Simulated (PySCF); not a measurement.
Shifts of the heteroatoms

Bonds (- single, = double, # triple, : aromatic): N1#C2 1.153 Å, C2-C3 1.409 Å, C3=C4 1.323 Å, C4=O5 1.147 Å. C3 carries H6.

[PySCF 2.14: B97-2/pcSseg-2 with gauge-including orbitals; geometry from PBE0-D3(BJ)/def2-TZVP; single conformer; non-relativistic; gas phase]

Problem. Predict the ¹⁵N NMR data.

Solution. 
```tsv
atoms	environment	σ (ppm)	δ (ppm)
N1	nitrile nitrogen	-63.7	-91.1
```

Shieldings were converted by a linear fit to measured shifts: ¹⁵N (scatter 6.4 ppm rms vs CH3NO2, solution or neat liquid). A few per cent of atoms miss by over 2 rms, more outside the fitted compound classes.

On a 500 MHz spectrometer ¹⁵N resonates near 50.7 MHz, so 1 ppm is 50.7 Hz.

Problem. Where does ¹⁷O resonate?

Solution. 
```
atoms      environment  σ (ppm)  δ (ppm)
   O5  carbonyl oxygen    -47.6    319.1
```

Shieldings were converted by a linear fit to measured shifts: ¹⁷O: δ = 274.03 − 0.947σ (rms 12.2 ppm, 99 shifts vs liquid water, solution or neat liquid). A few per cent of atoms miss by over 2 rms, more outside the fitted compound classes.

On a 400 MHz spectrometer ¹⁷O resonates near 54.2 MHz, so 1 ppm is 54.2 Hz.

Time and hardware: the B97-2/pcSseg-2 NMR shielding run behind this (6 atoms in its input) took 18 s on one thread of Arm Neoverse N1, with a peak memory of 0.71 GiB. The host was shared, so the time is rough.
